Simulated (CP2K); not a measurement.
**CH4N2S (SMILES NC(N)=S): GFN2-xTB**

What is the vertical electron affinity of CH4N2S at GFN2-xTB? 

The calculation is run with CP2K 2026.2.

3 further runs of the same task are left out: 3 that didn't finish.

## Step 1: The system as given

CH4N2S has 8 atoms, charge 0, and is taken as a singlet. As SMILES, `NC(N)=S`. Geometry: relaxed at PBE0-D4/def2-TZVP. This is one conformer, not always the lowest.

Bond lengths: N1–C2 1.355 Å, C2–N3 1.355 Å, C2–S4 1.656 Å, N1–H5 1.005 Å, N1–H6 1.007 Å, N3–H7 1.005 Å, N3–H8 1.007 Å. Angles: N1–C2–N3 114.9°, N1–C2–S4 122.5°, N3–C2–S4 122.5°, C2–N1–H5 115.6°, C2–N1–H6 120.3°, C2–N3–H7 115.6°, C2–N3–H8 120.3°, H5–N1–H6 117.1°, H7–N3–H8 117.1°.

## Step 2: A single-point energy at GFN2-xTB

qs.inp

```
&GLOBAL
  PROJECT qs
  RUN_TYPE ENERGY
  PRINT_LEVEL MEDIUM
&END GLOBAL

&FORCE_EVAL
  METHOD Quickstep
  &DFT
    CHARGE 0
    MULTIPLICITY 1
    &QS
      METHOD XTB
      EPS_DEFAULT 1.0E-10
      &XTB
        GFN_TYPE TBLITE
        &TBLITE
          METHOD GFN2
        &END TBLITE
        CHECK_ATOMIC_CHARGES F
      &END XTB
    &END QS
    &POISSON
      PERIODIC NONE
      POISSON_SOLVER ANALYTIC
    &END POISSON
    &SCF
      SCF_GUESS ATOMIC
      EPS_SCF 1.0E-07
      MAX_SCF 150
      ADDED_MOS 4
      &DIAGONALIZATION
        ALGORITHM STANDARD
      &END DIAGONALIZATION
      &MIXING
        METHOD DIRECT_P_MIXING
        ALPHA 0.4
      &END MIXING
    &END SCF
    &PRINT
      &MOMENTS
        PERIODIC F
        REFERENCE COM
        MAX_MOMENT 1
      &END MOMENTS
      &MO ON
        ENERGIES T
        OCCUPATION_NUMBERS T
        NDIGITS 6
        &EACH
          QS_SCF 0
        &END EACH
        ADD_LAST NUMERIC
      &END MO
      &HIRSHFELD OFF
      &END HIRSHFELD
    &END PRINT
  &END DFT
  &SUBSYS
    &CELL
      ABC [angstrom] 11.8 13.6 13
      PERIODIC NONE
    &END CELL
    &COORD
      UNIT bohr
      N      0.2629932     2.1253561    -0.5949047
      C     -0.3989968    -0.3468592    -0.6609317
      N      0.2371228    -1.6906057     1.4233417
      S     -1.8743627    -1.6294352    -3.1048200
      H     -0.4196704     3.1955269    -2.0063411
      H      0.5850592     2.9880538     1.0697551
      H     -0.0093163    -3.5684643     1.2956907
      H      1.6172087    -1.0735912     2.5782100
    &END COORD
    &TOPOLOGY
      &CENTER_COORDINATES
      &END CENTER_COORDINATES
    &END TOPOLOGY
  &END SUBSYS
&END FORCE_EVAL
```

On the command line:

```console
$ OMP_NUM_THREADS=1 cp2k.psmp -i qs.inp -o qs.out
```

The program printed:

```text
CP2K| version string:                                       CP2K version 2026.2
[...]
 GLOBAL| Method name                                                        CP2K
[...]
 GLOBAL| Run type                                                         ENERGY
[...]
                             - Atoms:                                          8
[...]
                             - Spherical basis functions:                     25
[...]
 Number of electrons:                                                         24
[...]
  *** SCF run converged in    16 steps ***
[...]
  Fermi energy:                                                -0.27054768952408
[...]
 TB_DIPOLE| Moment [Debye]          2.38038246       2.06934472       3.94297245
 TB_DIPOLE| Derivative [a.u.]       0.00000000       0.00000000       0.00000000
[...]
 ENERGY| Total FORCE_EVAL ( QS ) energy [hartree]            -13.261085150858298
[...]
```

Run time: 0.22 s. Hardware: 1 thread of Arm Neoverse V2, shared host.

## Step 3: The doublet anion, same level

qs.inp

```
&GLOBAL
 PROJECT_NAME qs
 RUN_TYPE ENERGY
 PRINT_LEVEL MEDIUM
&END GLOBAL

&FORCE_EVAL
 METHOD QS
 &DFT
  CHARGE -1
  MULTIPLICITY 2
  LSD T
  &QS
   METHOD XTB
   EPS_DEFAULT 1.0E-10
   &XTB
    GFN_TYPE TBLITE
    &TBLITE
     METHOD GFN2
    &END TBLITE
    CHECK_ATOMIC_CHARGES F
   &END XTB
  &END QS
  &POISSON
   PERIODIC NONE
   POISSON_SOLVER ANALYTIC
  &END POISSON
  &SCF
   SCF_GUESS ATOMIC
   EPS_SCF 1.0E-07
   MAX_SCF 150
   ADDED_MOS 4
   &DIAGONALIZATION
    ALGORITHM STANDARD
   &END DIAGONALIZATION
   &MIXING
    METHOD DIRECT_P_MIXING
    ALPHA 0.4
   &END MIXING
   &SMEAR ON
    METHOD FERMI_DIRAC
    ELECTRONIC_TEMPERATURE [K] 300
    FIXED_MAGNETIC_MOMENT 1.0
   &END SMEAR
  &END SCF
  &PRINT
   &MOMENTS
    PERIODIC F
    REFERENCE COM
    MAX_MOMENT 1
   &END MOMENTS
   &MO ON
    ENERGIES T
    OCCUPATION_NUMBERS T
    NDIGITS 6
    &EACH
     QS_SCF 0
    &END EACH
    ADD_LAST NUMERIC
   &END MO
   &HIRSHFELD OFF
   &END HIRSHFELD
  &END PRINT
 &END DFT
 &SUBSYS
  &CELL
   ABC [angstrom] 11.8 13.6 13
   PERIODIC NONE
  &END CELL
  &COORD
   UNIT bohr
   N      0.2629932     2.1253561    -0.5949047
   C     -0.3989968    -0.3468592    -0.6609317
   N      0.2371228    -1.6906057     1.4233417
   S     -1.8743627    -1.6294352    -3.1048200
   H     -0.4196704     3.1955269    -2.0063411
   H      0.5850592     2.9880538     1.0697551
   H     -0.0093163    -3.5684643     1.2956907
   H      1.6172087    -1.0735912     2.5782100
  &END COORD
  &TOPOLOGY
   &CENTER_COORDINATES
   &END CENTER_COORDINATES
  &END TOPOLOGY
 &END SUBSYS
&END FORCE_EVAL
```

On the command line:

```console
$ OMP_NUM_THREADS=1 cp2k.psmp qs.inp > qs.out
```

The program printed:

```text
CP2K| version string:                                       CP2K version 2026.2
[...]
 GLOBAL| Method name                                                        CP2K
[...]
 GLOBAL| Run type                                                         ENERGY
[...]
                             - Atoms:                                          8
[...]
                             - Spherical basis functions:                     25
[...]
 Number of electrons:                                                         13
[...]
  *** SCF run converged in    13 steps ***
[...]
  Fermi energy:                                                 0.02907055269010
[...]
 TB_DIPOLE| Moment [Debye]          2.16191251       1.87940671       3.58110326
 TB_DIPOLE| Derivative [a.u.]       0.00000000       0.00000000       0.00000000
[...]
 ENERGY| Total FORCE_EVAL ( QS ) energy [hartree]            -13.374481393023938
[...]
```

Run time: 0.24 s. Hardware: 1 thread of Arm Neoverse V2, shared host.

## Step 4: Outcome

Level: GFN2-xTB.

| quantity | value |
| --- | --- |
| singlet CH4N2S: total energy | -13.26109 Eh |
| singlet CH4N2S: dipole moment (from atomic charges alone) | 5.05 D |
| singlet CH4N2S: HOMO energy | -9.18 eV |
| singlet CH4N2S: LUMO energy | -6.47 eV |
| singlet CH4N2S: HOMO–LUMO gap | 2.71 eV |
| singlet CH4N2S: dispersion energy | -10.51 kJ/mol |
| doublet anion: total energy | -13.37448 Eh |
| doublet anion: HOMO energy (highest over α and β) | 0.31 eV |
| doublet anion: LUMO energy (lowest over α and β) | 0.79 eV |
| doublet anion: dispersion energy | -12.27 kJ/mol |
| vertical electron affinity (to the doublet anion) | 3.086 eV |

In words: At fixed nuclei the extra electron is bound by 3.09 eV (298 kJ/mol). A minimal valence basis can't be trusted even for the sign of an electron affinity. No empirical shift is applied, and without it xTB methods put this difference several eV too high. The dipole (singlet CH4N2S) comes from point charges on the atoms alone, without atomic dipoles, so it is partial. 
